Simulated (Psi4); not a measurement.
**AlH (SMILES [AlH]): B3LYP/6-31G(d) (Cartesian functions)**

Aim: the energy change on altering one bond length of AlH at B3LYP/6-31G* (Cartesian functions), from 2 runs. 

The results are computed with Psi4 1.11.

1 further run of the same task is left out (set aside as unsound or not needed).

## (1) The structure to begin with

AlH: 2 atoms, total charge 0, spin state singlet. SMILES: `[AlH]`. The shape is that of a PBE0-D4/def2-TZVP optimisation.

Bond lengths: Al1–H2 1.665 Å.

## (2) A single-point energy at B3LYP/6-31G(d) (Cartesian functions)

Input file job.dat:

```
memory 1.6 GB

molecule {
  Al     0.00000000     0.00000000    -0.04845258
  H      0.00000000     0.00000000     3.09746899
  units au
  symmetry c1
  no_reorient
  no_com
}

set basis 6-31G*
set puream false
set e_convergence 1e-09
set d_convergence 1e-08
set scf_type pk
set dft_radial_points 99
set dft_spherical_points 590

energy_value, wavefunction = energy('b3lyp', return_wfn=True)
oeprop(wavefunction, 'DIPOLE', 'WIBERG_LOWDIN_INDICES', 'LOWDIN_CHARGES', title='B3LYP')
```

Command:

```console
$ psi4 job.dat job.out -n 1
```

job.out, cut to the lines that bear on the results:

```text
[...]
  Running in c1 symmetry.
[...]
  Nuclear repulsion =    4.132334424344851
[...]
  Multiplicity = 1
[...]
  Nalpha       = 7
  Nbeta        = 7
[...]
    Number of basis functions: 21
[...]
   @RKS iter   1:  -242.96685779163121   -3.56803e-01   6.00481e-03 ADIIS/DIIS
[...]
   @RKS iter   8:  -242.98300416196696   -2.27374e-13   1.88762e-09 DIIS
[...]
    Orbital Energies [Eh]
    ---------------------
    Doubly Occupied:
       1A    -56.059754     2A     -4.143678     3A     -2.698170
       4A     -2.698170     5A     -2.690647     6A     -0.365440
       7A     -0.205901
[...]
  @RKS Final Energy:  -242.98300416196696
   => Energetics <=
    Nuclear Repulsion Energy =              4.1323344243448510
    One-Electron Energy =                -345.5986266514703971
    Two-Electron Energy =                 113.7670371555195032
    DFT Exchange-Correlation Energy =     -15.2837490903608870
    Empirical Dispersion Energy =           0.0000000000000000
    VV10 Nonlocal Energy =                  0.0000000000000000
    Total Energy =                       -242.9830041619669316
[...]
 Multipole Moments:
 ------------------------------------------------------------------------------------
     Multipole            Electronic (a.u.)      Nuclear  (a.u.)        Total (a.u.)
 ------------------------------------------------------------------------------------
 L = 1.  Multiply by 2.5417464519 to convert [e a0] to [Debye]
 Dipole X            :         -0.0000000            0.0000000           -0.0000000
 Dipole Y            :          0.0000000            0.0000000            0.0000000
 Dipole Z            :         -2.3878741            2.4675854            0.0797114
 Magnitude           :                                                    0.0797114
[...]
```

Run time: 4.5 s. Hardware: 1 thread of Intel Xeon Platinum 8259CL at 2.50GHz (Skylake/Cascade Lake), shared host; peak memory 0.27 GiB.

## (3) The distorted shape, same level

Input file job.py:

```python
import psi4

psi4.set_memory('1600 MB')
psi4.set_num_threads(1)
psi4.core.set_output_file('psi4.out', False)

m = psi4.geometry("""
Al     0.00000000     0.00000000    -1.62136612
H      0.00000000     0.00000000     3.09746899
units bohr
symmetry c1
no_reorient
no_com
""")

psi4.set_options({
    'puream': False,
    'e_convergence': 1e-09,
    'd_convergence': 1e-08,
    'scf_type': 'pk',
    'dft_radial_points': 99,
    'dft_spherical_points': 590,
})

e_tot, wfn = psi4.energy("b3lyp/6-31G*", molecule=m, return_wfn=True)
print('E =', round(e_tot, 9))
```

Command:

```console
$ python job.py
```

psi4.out, cut to the lines that bear on the results:

```text
[...]
  Running in c1 symmetry.
[...]
  Nuclear repulsion =    2.754917198198095
[...]
  Multiplicity = 1
[...]
  Nalpha       = 7
  Nbeta        = 7
[...]
    Number of basis functions: 21
[...]
   @RKS iter   1:  -242.90924420820178   -3.77908e-01   6.40419e-03 DIIS/ADIIS
[...]
   @RKS iter   9:  -242.93486917226852   -5.68434e-14   1.04906e-09 DIIS
[...]
    Orbital Energies [Eh]
    ---------------------
    Doubly Occupied:
       1A    -56.106374     2A     -4.185462     3A     -2.739129
       4A     -2.739129     5A     -2.734078     6A     -0.333512
       7A     -0.196440
[...]
  @RKS Final Energy:  -242.93486917226852
   => Energetics <=
    Nuclear Repulsion Energy =              2.7549171981980951
    One-Electron Energy =                -342.4518968272926713
    Two-Electron Energy =                 111.9748855026248719
    DFT Exchange-Correlation Energy =     -15.2127750457988284
    Empirical Dispersion Energy =           0.0000000000000000
    VV10 Nonlocal Energy =                  0.0000000000000000
    Total Energy =                       -242.9348691722685203
[...]
 Multipole Moments:
 ------------------------------------------------------------------------------------
     Multipole            Electronic (a.u.)      Nuclear  (a.u.)        Total (a.u.)
 ------------------------------------------------------------------------------------
 L = 1.  Multiply by 2.5417464519 to convert [e a0] to [Debye]
 Dipole X            :         -0.0000000            0.0000000           -0.0000000
 Dipole Y            :         -0.0000000            0.0000000           -0.0000000
 Dipole Z            :         16.8384818          -17.9802906           -1.1418088
 Magnitude           :                                                    1.1418088
[...]
```

Standard output:

```text
E = -242.934869172
```

Run time: 4.2 s. Hardware: 1 thread of Intel Xeon Platinum 8259CL at 2.50GHz (Skylake/Cascade Lake), shared host; peak memory 0.27 GiB.

## (4) Summary of results

Level: B3LYP/6-31G* (Cartesian functions).

| quantity | value |
| --- | --- |
| first shape: total energy | -242.98300 Eh |
| first shape: dipole moment | 0.20 D |
| first shape: HOMO energy | -5.60 eV |
| first shape: LUMO energy | -1.92 eV |
| first shape: HOMO–LUMO gap | 3.68 eV |
| distorted shape: total energy | -242.93487 Eh |
| distorted shape: dipole moment | 2.90 D |
| distorted shape: HOMO energy | -5.35 eV |
| distorted shape: LUMO energy | -2.37 eV |
| distorted shape: HOMO–LUMO gap | 2.97 eV |
| energy change with the Al1–H2 bond stretched from 1.665 to 2.497 Å | 1.310 eV |

What this shows: One bond (distorted shape) is far stretched, which a spin-restricted single reference describes badly; a broken-symmetry solution may lie lower. With the Al1–H2 bond stretched from 1.665 to 2.497 Å the energy rises by 1.31 eV (30 kcal/mol). The first shape isn't relaxed at this level, so the change isn't measured from a minimum. A restricted reference can't describe the breaking bond well at this length.
